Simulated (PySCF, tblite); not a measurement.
# C3H7NS: deprotonation, part 2 of 3

tblite 0.8.0 and PySCF 2.14.0. Atoms count from 0.

## 11. Single point (C3H6NS−, [CH2-]N(C)C=S, multiplicity 1): wB97X-D3(BJ)/ma-def2-TZVP

Geometry: PBE0-D3(BJ)/ma-def2-SVP.

Job settings and geometry (Å):

```
{"job": {"kind": "sp", "xc": "wB97X", "basis": "ma-def2-TZVP", "d3": "d3bj", "grid": 2}, "charge": -1, "multiplicity": 1}
C      1.332397    -0.085920     0.414618
N     -0.027022    -0.013684     0.015707
C     -0.456409     1.273354    -0.484691
C     -0.857845    -1.041071    -0.088898
S     -2.364178    -1.101994    -0.889216
H      1.578544    -1.087841     0.797286
H      1.576904     0.715524     1.132755
H     -1.533831     1.400764    -0.308522
H     -0.277809     1.338215    -1.570584
H      0.130664     2.054786     0.017498
H     -0.452853    -1.956574     0.364368
```

Log:

```text
coarse grid: 9664 points
cycle   1  E = -570.9362700128  dE =  6.102e-01  |g| = 4.824e-01  |ddm| = 2.410e+00
cycle   2  E = -570.9676618743  dE = -3.139e-02  |g| = 4.642e-01  |ddm| = 1.224e+00
cycle   3  E = -571.0154588199  dE = -4.780e-02  |g| = 6.994e-02  |ddm| = 4.844e-01
cycle   4  E = -571.0167871782  dE = -1.328e-03  |g| = 2.929e-02  |ddm| = 1.040e-01
cycle   5  E = -571.0171291850  dE = -3.420e-04  |g| = 9.241e-03  |ddm| = 6.516e-02
cycle   6  E = -571.0172046492  dE = -7.546e-05  |g| = 6.240e-03  |ddm| = 3.884e-02
cycle   7  E = -571.0172263937  dE = -2.174e-05  |g| = 1.990e-03  |ddm| = 1.854e-02
cycle   8  E = -571.0172375715  dE = -1.118e-05  |g| = 8.233e-04  |ddm| = 2.696e-02
cycle   9  E = -571.0172387302  dE = -1.159e-06  |g| = 3.653e-04  |ddm| = 1.151e-02
final grid: 88600 points
cycle  10  E = -571.0079797544  dE = -3.633e-05  |g| = 2.911e-03  |ddm| = 3.686e-02
cycle  11  E = -571.0079805847  dE = -8.303e-07  |g| = 2.570e-03  |ddm| = 6.481e-03
cycle  12  E = -571.0079821143  dE = -1.530e-06  |g| = 4.245e-04  |ddm| = 2.761e-03
cycle  13  E = -571.0079821772  dE = -6.285e-08  |g| = 3.367e-04  |ddm| = 1.006e-03
cycle  14  E = -571.0079822066  dE = -2.947e-08  |g| = 7.124e-05  |ddm| = 5.661e-04
cycle  15  E = -571.0079822122  dE = -5.519e-09  |g| = 4.464e-05  |ddm| = 4.624e-04
converged SCF energy = -571.0079822122
```

Run time: 12 s. Hardware: 1 thread of Arm Neoverse V1, shared host; peak memory 0.7 GiB.

## 12. Single point (C₃H₆NS radical): wB97X-D3(BJ)/ma-def2-TZVP

Geometry: PBE0-D3(BJ)/ma-def2-SVP, that of another charge or spin state.

The job, as its differences from that of step 11:

```diff
@@ -1,2 +1,2 @@
-{"job": {"kind": "sp", "xc": "wB97X", "basis": "ma-def2-TZVP", "d3": "d3bj", "grid": 2}, "charge": -1, "multiplicity": 1}
+{"job": {"kind": "sp", "xc": "wB97X", "basis": "ma-def2-TZVP", "d3": "d3bj", "grid": 2}, "charge": 0, "multiplicity": 2}
 C      1.332397    -0.085920     0.414618
```

Log:

```text
final grid: 88600 points
cycle   1  E = -570.9351201579  dE = -2.394e-02  |g| = 2.064e-01  |ddm| = 4.885e-01
cycle   2  E = -570.9403777754  dE = -5.258e-03  |g| = 1.872e-01  |ddm| = 2.843e-01
cycle   3  E = -570.9586560719  dE = -1.828e-02  |g| = 3.075e-02  |ddm| = 1.548e-01
cycle   4  E = -570.9593109015  dE = -6.548e-04  |g| = 1.132e-02  |ddm| = 2.784e-02
cycle   5  E = -570.9597315856  dE = -4.207e-04  |g| = 7.620e-03  |ddm| = 3.279e-02
cycle   6  E = -570.9598356728  dE = -1.041e-04  |g| = 2.221e-03  |ddm| = 1.689e-02
cycle   7  E = -570.9598541338  dE = -1.846e-05  |g| = 9.306e-04  |ddm| = 8.362e-03
cycle   8  E = -570.9598558682  dE = -1.734e-06  |g| = 5.848e-04  |ddm| = 2.087e-03
cycle   9  E = -570.9598563963  dE = -5.282e-07  |g| = 1.913e-04  |ddm| = 1.200e-03
cycle  10  E = -570.9598565494  dE = -1.531e-07  |g| = 1.316e-04  |ddm| = 6.484e-04
cycle  11  E = -570.9598566437  dE = -9.423e-08  |g| = 8.151e-05  |ddm| = 5.659e-04
cycle  12  E = -570.9598566974  dE = -5.371e-08  |g| = 4.619e-05  |ddm| = 5.082e-04
cycle  13  E = -570.9598567113  dE = -1.394e-08  |g| = 2.083e-05  |ddm| = 2.841e-04
cycle  14  E = -570.9598567136  dE = -2.248e-09  |g| = 1.216e-05  |ddm| = 1.197e-04
converged SCF energy = -570.9598567136
```

Wall time 28 s (1 thread of Arm Neoverse V1, shared host); peak memory 0.82 GiB.

## 13. Geometry optimisation with GFN2-xTB

This step treats C₃H₆NS−, `CN(C)[C-]=S`.

Job settings and geometry (Å):

```
{"job": {"kind": "relax", "xc": "GFN2-xTB", "basis": "xTB"}, "charge": -1, "multiplicity": 1}
C      1.255400    -0.414800     0.450400
N     -0.097900    -0.112700    -0.058400
C     -0.418500     1.265700    -0.154300
C     -0.939200    -1.090000    -0.385000
S     -2.477600    -0.983500    -0.932000
H      1.385600    -1.495900     0.486900
H      1.379100     0.011400     1.457300
H      2.015100     0.042900    -0.199700
H     -1.465500     1.341000    -0.506000
H      0.219300     1.769800    -0.876700
H     -0.341800     1.773700     0.810300
```

Log:

```text
step      E/eV     max force
  0    -429.26293    3.681
  1    -429.46282    1.797
  2    -429.54883    0.980
  3    -429.58005    0.865
  4    -429.59893    0.472
  5    -429.60727    0.198
  6    -429.61145    0.200
  7    -429.61485    0.178
  8    -429.61617    0.100
  9    -429.61691    0.077
 10    -429.61759    0.105
 11    -429.61825    0.100
 12    -429.61879    0.059
 13    -429.61922    0.057
 14    -429.61956    0.063
 15    -429.61981    0.050
 16    -429.61998    0.041
 17    -429.62010    0.031
 18    -429.62019    0.024
 19    -429.62023    0.018
 20    -429.62025    0.011
 21    -429.62026    0.010
 22    -429.62028    0.012
 23    -429.62029    0.008
```

Along the way:

```
step  energy from step 0 (eV)  largest force (eV/Å)
   0                   0.0000                3.6808
   1                  -0.1999                1.7965
   2                  -0.2859                0.9797
   3                  -0.3171                0.8649
   4                  -0.3360                0.4719
   5                  -0.3443                0.1983
   6                  -0.3485                0.2000
   7                  -0.3519                0.1778
   8                  -0.3532                0.1004
   9                  -0.3540                0.0766
  10                  -0.3547                0.1054
  11                  -0.3553                0.1002
  12                  -0.3559                0.0591
  13                  -0.3563                0.0567
  14                  -0.3566                0.0628
  15                  -0.3569                0.0500
  16                  -0.3571                0.0411
  17                  -0.3572                0.0311
  18                  -0.3573                0.0239
  19                  -0.3573                0.0177
  20                  -0.3573                0.0108
  21                  -0.3573                0.0102
  22                  -0.3573                0.0118
  23                  -0.3574                0.0082
```

Distances of close pairs at the start and the end, largest changes first:

```csv
bond,before (Å),after (Å),change (Å)
C3–S4,1.636,1.699,+0.063
C0–N1,1.477,1.435,-0.042
N1–C3,1.330,1.363,+0.033
N1–C2,1.418,1.446,+0.028
C2–H8,1.107,1.092,-0.015
C2–H9,1.088,1.100,+0.013
C2–H10,1.093,1.100,+0.007
C0–H7,1.100,1.102,+0.003
```

The next job starts from the end point, and lists it.

## 14. Infrared spectrum with GFN2-xTB

Job settings and geometry (Å):

```
{"job": {"kind": "ir", "xc": "GFN2-xTB", "basis": "xTB"}, "charge": -1, "multiplicity": 1}
C      1.221891    -0.396460     0.439375
N     -0.101853    -0.144080    -0.052978
C     -0.431028     1.260281    -0.159543
C     -0.883412    -1.220598    -0.351553
S     -2.437906    -0.843758    -0.923747
H      1.379968    -1.474094     0.480128
H      1.361974     0.023750     1.448939
H      1.987026     0.053114    -0.214327
H     -1.463626     1.311455    -0.511872
H      0.227776     1.773210    -0.875821
H     -0.346724     1.764626     0.814247
```

Log:

```text
mode    cm-1     km/mol
  1     136.4      0.04
  2     200.2      0.02
  3     227.5      1.78
  4     263.0      4.67
  5     296.9      1.19
  6     370.4      6.74
  7     477.8      4.10
  8     835.8      4.44
  9     923.9     19.02
 10    1016.4     20.44
 11    1043.5    302.88
 12    1077.6      3.31
 13    1112.6      5.90
 14    1191.8      0.47
 15    1270.2     80.02
 16    1359.5     40.55
 17    1398.8      3.83
 18    1463.6      0.27
 19    1481.9      0.97
 20    1494.8     15.46
 21    1511.0      9.00
 22    2799.2    122.27
 23    2831.5    119.78
 24    2847.4    126.02
 25    2873.5    238.10
 26    2950.4     17.57
 27    3002.9     44.29
ZPE 218.068  H(298)-E 237.229  G(298)-E 139.779 kJ/mol  S 326.85 J/(mol K)
```

Which atoms move in the most intense modes:

```csv
cm⁻¹,km/mol,atoms
1044,302.9,"C3 30 %, H8 18 %, C2 12 %"
1270,80.0,"N1 45 %, C0 14 %, H8 12 %"
1360,40.5,"H8 30 %, H10 25 %, H9 24 %"
2799,122.3,"H6 49 %, H7 43 %"
2832,119.8,"H9 49 %, H10 43 %"
2847,126.0,"H7 46 %, H6 41 %"
2874,238.1,"H10 46 %, H9 41 %"
3003,44.3,H5 93 %
```

## 15. Relaxing the molecule at PBE0-D3(BJ)/ma-def2-SVP

This step treats C₃H₆NS−, `CN(C)[C-]=S`.

The job, as its differences from that of step 14:

```diff
@@ -1,2 +1,2 @@
-{"job": {"kind": "ir", "xc": "GFN2-xTB", "basis": "xTB"}, "charge": -1, "multiplicity": 1}
+{"job": {"xc": "PBE0", "basis": "ma-def2-SVP", "d3": "d3bj", "grid": 1, "kind": "geom"}, "charge": -1, "multiplicity": 1}
 C      1.221891    -0.396460     0.439375
```

Log:

```text
step   0  E = -570.26368761  max force = 0.009150
step   1  E = -570.26456535  max force = 0.002667
step   2  E = -570.26459042  max force = 0.000315
step   3  E = -570.26459302  max force = 0.000442
optimisation converged
```

Run time: 19 s. Hardware: 1 thread of Arm Neoverse V1, shared host.

Step by step:

```csv
step,energy from step 0 (eV),largest force component (eV/Å)
0,0.0000,0.4705
1,-0.0239,0.1371
2,-0.0246,0.0162
3,-0.0246,0.0227
```

Close pairs (by a distance rule), those that changed most:

```
  bond  before (Å)  after (Å)  change (Å)
 C2–H8       1.092      1.104      +0.011
 C0–H5       1.090      1.099      +0.009
 C3–S4       1.699      1.707      +0.008
 C0–H7       1.102      1.110      +0.008
 C0–H6       1.102      1.110      +0.008
C2–H10       1.100      1.107      +0.007
 C2–H9       1.100      1.107      +0.007
 N1–C3       1.363      1.360      -0.003
```

The end geometry stands in the next job.

| at the end point | value |
| --- | --- |
| point group (found at 0.08 Å tolerance) | Cs |
| rotational constants (GHz, main isotopes) | 9.411, 2.488, 2.019 |

## 16. Harmonic vibrations (C₃H₆NS−, CN(C)[C-]=S, multiplicity 1): PBE0-D3(BJ)/ma-def2-SVP

Job settings and geometry (Å):

```
{"job": {"xc": "PBE0", "basis": "ma-def2-SVP", "d3": "d3bj", "grid": 2, "kind": "hessian"}, "charge": -1, "multiplicity": 1}
C      1.231275    -0.408009     0.420105
N     -0.099742    -0.141036    -0.051132
C     -0.430710     1.265908    -0.131749
C     -0.897727    -1.193645    -0.376507
S     -2.473470    -0.846732    -0.934375
H      1.360263    -1.499134     0.437869
H      1.393682    -0.000169     1.439591
H      1.999426     0.043888    -0.241775
H     -1.470452     1.338317    -0.494518
H      0.244796     1.795810    -0.830962
H     -0.344792     1.753669     0.858378
```

Log:

```text
coarse grid: 9664 points
cycle   1  E = -570.1241240090  dE =  3.903e-01  |g| = 4.344e-01  |ddm| = 3.685e+00
cycle   2  E = -569.6127158178  dE =  5.114e-01  |g| = 1.056e+00  |ddm| = 2.931e+01
cycle   3  E = -570.1990858474  dE = -5.864e-01  |g| = 1.487e-01  |ddm| = 2.891e+01
cycle   4  E = -570.2059348439  dE = -6.849e-03  |g| = 6.523e-02  |ddm| = 5.221e-01
cycle   5  E = -570.2071182040  dE = -1.183e-03  |g| = 1.563e-02  |ddm| = 1.766e-01
cycle   6  E = -570.2071520542  dE = -3.385e-05  |g| = 1.223e-02  |ddm| = 7.250e-02
cycle   7  E = -570.2071957781  dE = -4.372e-05  |g| = 1.934e-03  |ddm| = 3.083e-02
cycle   8  E = -570.2071967078  dE = -9.297e-07  |g| = 1.132e-03  |ddm| = 1.373e-02
final grid: 88600 points
cycle   9  E = -570.2645844075  dE = -1.377e-05  |g| = 7.383e-03  |ddm| = 6.059e-02
cycle  10  E = -570.2645553464  dE =  2.906e-05  |g| = 1.210e-02  |ddm| = 3.314e-02
cycle  11  E = -570.2645991872  dE = -4.384e-05  |g| = 1.786e-03  |ddm| = 2.402e-02
cycle  12  E = -570.2645999832  dE = -7.960e-07  |g| = 1.796e-04  |ddm| = 2.789e-03
cycle  13  E = -570.2645999934  dE = -1.018e-08  |g| = 3.516e-05  |ddm| = 8.128e-04
cycle  14  E = -570.2645999938  dE = -4.300e-10  |g| = 1.741e-05  |ddm| = 3.832e-04
cycle  15  E = -570.2645999939  dE = -7.299e-11  |g| = 6.177e-06  |ddm| = 9.423e-05
converged SCF energy = -570.2645999939

mode    cm-1
  1     121.7
  2     173.7
  3     265.0
  4     299.6
  5     346.6
  6     402.7
  7     518.2
  8     827.3
  9     937.8
 10    1039.8
 11    1082.1
 12    1090.2
 13    1151.2
 14    1275.9
 15    1357.1
 16    1365.0
 17    1391.6
 18    1447.2
 19    1451.6
 20    1460.4
 21    1491.9
 22    2958.0
 23    2978.8
 24    3012.2
 25    3051.0
 26    3092.8
 27    3150.7
ZPE 225.734  H(298)-E 244.443  G(298)-E 147.711 kJ/mol  S 324.44 J/(mol K)
```

Run time: 3.3 min. Hardware: 1 thread of Arm Neoverse V1, shared host; peak memory 1.8 GiB.

Zero-point energy 225.73 kJ/mol (xTB gave 218.07).

## 17. Single point (C₃H₆NS−, CN(C)[C-]=S, multiplicity 1): wB97X-D3(BJ)/ma-def2-TZVP

Geometry: PBE0-D3(BJ)/ma-def2-SVP.

The job, as its differences from that of step 16:

```diff
@@ -1,2 +1,2 @@
-{"job": {"xc": "PBE0", "basis": "ma-def2-SVP", "d3": "d3bj", "grid": 2, "kind": "hessian"}, "charge": -1, "multiplicity": 1}
+{"job": {"kind": "sp", "xc": "wB97X", "basis": "ma-def2-TZVP", "d3": "d3bj", "grid": 2}, "charge": -1, "multiplicity": 1}
 C      1.231275    -0.408009     0.420105
```

Log:

```text
coarse grid: 9664 points
cycle   1  E = -570.9283107870  dE =  5.236e-01  |g| = 4.609e-01  |ddm| = 2.432e+00
cycle   2  E = -570.9744365364  dE = -4.613e-02  |g| = 4.195e-01  |ddm| = 1.621e+00
cycle   3  E = -571.0175693880  dE = -4.313e-02  |g| = 7.346e-02  |ddm| = 6.983e-01
cycle   4  E = -571.0190004045  dE = -1.431e-03  |g| = 3.877e-02  |ddm| = 1.532e-01
cycle   5  E = -571.0194574924  dE = -4.571e-04  |g| = 9.515e-03  |ddm| = 7.986e-02
cycle   6  E = -571.0195367498  dE = -7.926e-05  |g| = 3.378e-03  |ddm| = 5.421e-02
cycle   7  E = -571.0195486555  dE = -1.191e-05  |g| = 1.464e-03  |ddm| = 2.664e-02
cycle   8  E = -571.0195503567  dE = -1.701e-06  |g| = 3.797e-04  |ddm| = 1.160e-02
final grid: 88600 points
cycle   9  E = -571.0102671099  dE = -3.635e-05  |g| = 3.067e-03  |ddm| = 4.029e-02
cycle  10  E = -571.0102679747  dE = -8.648e-07  |g| = 2.627e-03  |ddm| = 7.106e-03
cycle  11  E = -571.0102695903  dE = -1.616e-06  |g| = 4.001e-04  |ddm| = 2.671e-03
cycle  12  E = -571.0102696442  dE = -5.398e-08  |g| = 2.575e-04  |ddm| = 9.815e-04
cycle  13  E = -571.0102696642  dE = -1.999e-08  |g| = 4.602e-05  |ddm| = 5.612e-04
cycle  14  E = -571.0102696674  dE = -3.148e-09  |g| = 2.891e-05  |ddm| = 4.080e-04
converged SCF energy = -571.0102696674
```

Wall time 11 s (1 thread of Arm Neoverse V1, shared host); peak memory 0.72 GiB.

## 18. Single point (C₃H₆NS radical): wB97X-D3(BJ)/ma-def2-TZVP

Geometry: PBE0-D3(BJ)/ma-def2-SVP, that of another charge or spin state.

The job, as its differences from that of step 17:

```diff
@@ -1,2 +1,2 @@
-{"job": {"kind": "sp", "xc": "wB97X", "basis": "ma-def2-TZVP", "d3": "d3bj", "grid": 2}, "charge": -1, "multiplicity": 1}
+{"job": {"kind": "sp", "xc": "wB97X", "basis": "ma-def2-TZVP", "d3": "d3bj", "grid": 2}, "charge": 0, "multiplicity": 2}
 C      1.231275    -0.408009     0.420105
```

Log:

```text
final grid: 88600 points
cycle   1  E = -570.9432975385  dE = -3.363e-02  |g| = 1.677e-01  |ddm| = 6.232e-01
cycle   2  E = -570.9466257769  dE = -3.328e-03  |g| = 1.451e-01  |ddm| = 2.517e-01
cycle   3  E = -570.9567145534  dE = -1.009e-02  |g| = 3.021e-02  |ddm| = 1.131e-01
cycle   4  E = -570.9571626235  dE = -4.481e-04  |g| = 5.910e-03  |ddm| = 2.752e-02
cycle   5  E = -570.9572120656  dE = -4.944e-05  |g| = 2.807e-03  |ddm| = 1.772e-02
cycle   6  E = -570.9572243008  dE = -1.224e-05  |g| = 1.792e-03  |ddm| = 7.690e-03
cycle   7  E = -570.9572287458  dE = -4.445e-06  |g| = 8.468e-04  |ddm| = 3.389e-03
cycle   8  E = -570.9572309256  dE = -2.180e-06  |g| = 5.239e-04  |ddm| = 2.246e-03
cycle   9  E = -570.9572323850  dE = -1.459e-06  |g| = 2.993e-04  |ddm| = 2.268e-03
cycle  10  E = -570.9572329147  dE = -5.297e-07  |g| = 1.694e-04  |ddm| = 1.443e-03
cycle  11  E = -570.9572331199  dE = -2.052e-07  |g| = 7.146e-05  |ddm| = 1.162e-03
cycle  12  E = -570.9572331522  dE = -3.230e-08  |g| = 5.328e-05  |ddm| = 4.116e-04
cycle  13  E = -570.9572331643  dE = -1.204e-08  |g| = 2.523e-05  |ddm| = 3.087e-04
cycle  14  E = -570.9572331669  dE = -2.580e-09  |g| = 1.526e-05  |ddm| = 8.985e-05
converged SCF energy = -570.9572331669
```

It took 26 s on 1 thread of Arm Neoverse V1, shared host; peak memory 0.82 GiB.

## 19. Deprotonation: wB97X-D3(BJ)/ma-def2-TZVP

This step combines the energies above: geometries from PBE0-D3(BJ)/ma-def2-SVP, zero-point and thermal terms from PBE0-D3(BJ)/ma-def2-SVP.

Job settings and geometry (Å):

```
{"job": {"kind": "ac", "geom": {"xc": "PBE0", "basis": "ma-def2-SVP", "d3": "d3bj", "grid": 1}, "hess": 1, "level": {"xc": "wB97X", "basis": "ma-def2-TZVP", "d3": "d3bj"}}, "charge": 0, "multiplicity": 1}
C      1.239166    -0.408667     0.455679
N     -0.087193    -0.121400    -0.035344
C     -0.435932     1.273295    -0.157525
C     -0.936755    -1.104651    -0.364378
S     -2.474363    -0.979695    -0.943361
H      1.396644    -1.494178     0.495645
H      1.378715     0.005583     1.468266
H      2.003673     0.033904    -0.204692
H     -1.474474     1.347831    -0.504744
H      0.228671     1.772454    -0.881956
H     -0.334916     1.777629     0.817184
H     -0.495224    -2.100563    -0.205681
```

Output (the driver's rows laid out field by field):

```text
deprotonation site by site, wB97X-D3(BJ)/ma-def2-TZVP // PBE0-D3(BJ)/ma-def2-SVP

row 1
  formula                 C3H6NS
  charge                  -1
  multiplicity            1
  smiles                  [CH2-]N(C)C=S
  kept                    yes
  pieces                  1
  point_group             C1
  atom                    0
  element                 C
  electronic              1649.85
  enthalpy                1617.12
  free_energy             1586.94
  vertical_detachment_ev  1.31
  share_gas               0.07139

row 2
  formula                 C3H6NS
  charge                  -1
  multiplicity            1
  smiles                  CN(C)[C-]=S
  kept                    yes
  pieces                  1
  point_group             Cs
  atom                    3
  element                 C
  electronic              1643.85
  enthalpy                1611.43
  free_energy             1580.58
  vertical_detachment_ev  1.443
  share_gas               0.9286
```

Wall time 14 min (1 thread of Arm Neoverse V1, shared host); peak memory 0.82 GiB.

Energy needed to remove a proton (kJ/mol, gas phase, 298 K for the thermal columns):

```csv
site,product,electronic,enthalpy,free energy
C0,[CH2-]N(C)C=S,1649.8,1617.1,1586.9
C3,CN(C)[C-]=S,1643.8,1611.4,1580.6
```

## 20. Single point (C3H7NS): M06-L/aug-cc-pVDZ

Geometry: PBE0-D3(BJ)/ma-def2-SVP.

The job, as its differences from that of step 19:

```diff
@@ -1,2 +1,2 @@
-{"job": {"kind": "ac", "geom": {"xc": "PBE0", "basis": "ma-def2-SVP", "d3": "d3bj", "grid": 1}, "hess": 1, "level": {"xc": "wB97X", "basis": "ma-def2-TZVP", "d3": "d3bj"}}, "charge": 0, "multiplicity": 1}
+{"job": {"kind": "sp", "xc": "M06-L", "basis": "aug-cc-pVDZ", "grid": 4}, "charge": 0, "multiplicity": 1}
 C      1.239166    -0.408667     0.455679
```

Log:

```text
coarse grid: 44280 points
cycle   1  E = -571.4032226576  dE =  4.169e-01  |g| = 4.215e-01  |ddm| = 8.438e+00
cycle   2  E = -571.2075731202  dE =  1.956e-01  |g| = 8.838e-01  |ddm| = 3.226e+00
cycle   3  E = -571.4439225477  dE = -2.363e-01  |g| = 2.625e-01  |ddm| = 1.808e+00
cycle   4  E = -571.4632271547  dE = -1.930e-02  |g| = 4.471e-02  |ddm| = 5.004e-01
cycle   5  E = -571.4638071024  dE = -5.799e-04  |g| = 1.106e-02  |ddm| = 1.155e-01
cycle   6  E = -571.4638389652  dE = -3.186e-05  |g| = 4.170e-03  |ddm| = 3.202e-02
cycle   7  E = -571.4638428818  dE = -3.917e-06  |g| = 1.564e-03  |ddm| = 1.106e-02
final grid: 252352 points
cycle   8  E = -571.4640223394  dE = -8.799e-07  |g| = 5.789e-03  |ddm| = 7.759e-02
cycle   9  E = -571.4639869509  dE =  3.539e-05  |g| = 1.327e-02  |ddm| = 2.633e-02
cycle  10  E = -571.4640293714  dE = -4.242e-05  |g| = 1.852e-03  |ddm| = 1.941e-02
cycle  11  E = -571.4640304338  dE = -1.062e-06  |g| = 4.192e-04  |ddm| = 3.790e-03
cycle  12  E = -571.4640304828  dE = -4.897e-08  |g| = 6.051e-05  |ddm| = 8.969e-04
cycle  13  E = -571.4640304838  dE = -1.008e-09  |g| = 1.691e-05  |ddm| = 4.171e-04
converged SCF energy = -571.4640304838
```

Run time: 43 s. Hardware: 1 thread of Arm Neoverse V1, shared host.

## 21. Single point (C3H6NS−, [CH2-]N(C)C=S, multiplicity 1): M06-L/aug-cc-pVDZ

Geometry: PBE0-D3(BJ)/ma-def2-SVP.

Job settings and geometry (Å):

```
{"job": {"kind": "sp", "xc": "M06-L", "basis": "aug-cc-pVDZ", "grid": 4}, "charge": -1, "multiplicity": 1}
C      1.332397    -0.085920     0.414618
N     -0.027022    -0.013684     0.015707
C     -0.456409     1.273354    -0.484691
C     -0.857845    -1.041071    -0.088898
S     -2.364178    -1.101994    -0.889216
H      1.578544    -1.087841     0.797286
H      1.576904     0.715524     1.132755
H     -1.533831     1.400764    -0.308522
H     -0.277809     1.338215    -1.570584
H      0.130664     2.054786     0.017498
H     -0.452853    -1.956574     0.364368
```

Log:

```text
coarse grid: 41808 points
cycle   1  E = -570.7347127115  dE =  4.257e-01  |g| = 5.607e-01  |ddm| = 7.556e+00
cycle   2  E = -570.0211445386  dE =  7.136e-01  |g| = 1.182e+00  |ddm| = 7.964e+01
cycle   3  E = -570.8004938483  dE = -7.793e-01  |g| = 3.621e-01  |ddm| = 7.957e+01
cycle   4  E = -570.8361622371  dE = -3.567e-02  |g| = 1.510e-01  |ddm| = 8.167e-01
cycle   5  E = -570.8376544554  dE = -1.492e-03  |g| = 1.528e-01  |ddm| = 1.084e+00
cycle   6  E = -570.8446705281  dE = -7.016e-03  |g| = 4.157e-02  |ddm| = 7.656e-01
cycle   7  E = -570.8450951505  dE = -4.246e-04  |g| = 2.541e-02  |ddm| = 4.127e-01
cycle   8  E = -570.8452800182  dE = -1.849e-04  |g| = 8.169e-03  |ddm| = 2.246e-01
cycle   9  E = -570.8452967996  dE = -1.678e-05  |g| = 4.084e-03  |ddm| = 1.282e-01
cycle  10  E = -570.8452998179  dE = -3.018e-06  |g| = 3.103e-03  |ddm| = 7.128e-02
final grid: 236640 points
cycle  11  E = -570.8456289105  dE =  1.209e-05  |g| = 7.494e-03  |ddm| = 9.829e-02
cycle  12  E = -570.8454181617  dE =  2.107e-04  |g| = 2.506e-02  |ddm| = 8.167e-02
cycle  13  E = -570.8456481679  dE = -2.300e-04  |g| = 3.227e-03  |ddm| = 6.336e-02
cycle  14  E = -570.8456506377  dE = -2.470e-06  |g| = 2.581e-04  |ddm| = 5.443e-03
cycle  15  E = -570.8456506575  dE = -1.982e-08  |g| = 1.045e-04  |ddm| = 3.191e-03
cycle  16  E = -570.8456506612  dE = -3.723e-09  |g| = 5.206e-05  |ddm| = 2.915e-03
converged SCF energy = -570.8456506612
```

Run time: 40 s. Hardware: 1 thread of Arm Neoverse V1, shared host.

[end of part 2 of 3]
